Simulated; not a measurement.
C2H4F3N (`CNC(F)(F)F`). Charge 0, multiplicity 1.

```xyz
10

C    -0.630   -1.009   -0.390
N     0.538   -0.356    0.177
C     0.520    1.034    0.191
F     0.483    1.529   -1.049
F     1.609    1.496    0.808
F    -0.544    1.582    0.835
H    -1.555   -0.809    0.162
H    -0.450   -2.083   -0.404
H    -0.759   -0.680   -1.421
H     0.787   -0.704    1.093
```

Problem. What are the harmonic wavenumbers in cm⁻¹ at PBE0-D4/def2-TZVP (finite differences of forces, unscaled)? (Best estimate.)

Solution. The program gave: 102, 175, 238, 417, 448, 561, 589, 642, 708, 861, 1092, 1119, 1151, 1160, 1260, 1341, 1464, 1486, 1498, 1532, 3038, 3125, 3160, 3602.

Problem. Is this a minimum?

Solution. Yes, all 24 modes are real.

Problem. Give the ideal-gas thermochemistry at 298.15 K and 1 bar (rigid rotor, harmonic oscillator; point group C1, symmetry number 1).

Solution. Zero-point energy 184.1 kJ/mol; H(298) − E = 202.3 kJ/mol; entropy 324.4 J/(mol·K), of which translation 166.2, rotation 110.3, vibration 48.0; G(298) − E = 105.6 kJ/mol.

Problem. Rotational constants (cm⁻¹)?

Solution. 0.1787, 0.09819, 0.09653.

Wall-clock times of runs on this molecule (10 atoms): PBE0-D4/def2-TZVP relaxation, 40 s; PBE0-D4/def2-TZVP vibrational analysis, 2.9 min. They ran on 4 threads of Intel Xeon Platinum 8259CL. The hosts were shared, so the times are rough. The program was a development build.
